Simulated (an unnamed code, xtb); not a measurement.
Ranking isomers of C3HF2+

3 gas-phase structures of C3HF2+, found in a search over its isomers (lower ones may exist). Each was relaxed with GFN2-xTB:

A. `[CH+]=C=C(F)F`, a singlet
B. `Fc1[cH+]c1F`, a singlet
C. `FC#C[CH+]F`, a singlet

Question: Estimate their order in r2SCAN-D4/def2-SVP energy at these geometries, lowest first.

Answer: Calculated order at r2SCAN-D4/def2-SVP: B (0.0), A (12.2), C (75.5) kJ/mol.

Energies above the lowest of each column, in kJ/mol; the last columns are at PBE0-D3(BJ)/pcseg-1 geometries:

```tsv
structure	GFN2-xTB	HF/STO-3G	r2SCAN-D4/def2-SVP	PBE0-D3(BJ)/pcseg-1	CCSD(T)/def2-TZVP
B	22.6	0.0	0.0	0.0	0.0
A	0.0	39.5	12.2	25.6	0.9
C	6.1	93.8	75.5	90.9	80.3
```

CCSD(T)/def2-TZVP has A and B within 1 kcal/mol of each other at the bottom, and every level picks one of them.

Programs: unnamed code, xtb 6.7.1.

Wall-clock times with 6 atoms in the input: unnamed code (15 runs), 0.1 to 38 s each. They ran on 2 threads of Arm Neoverse V1. Each time covers all that its run computed. The hosts were shared, and the unnamed code was a development build.
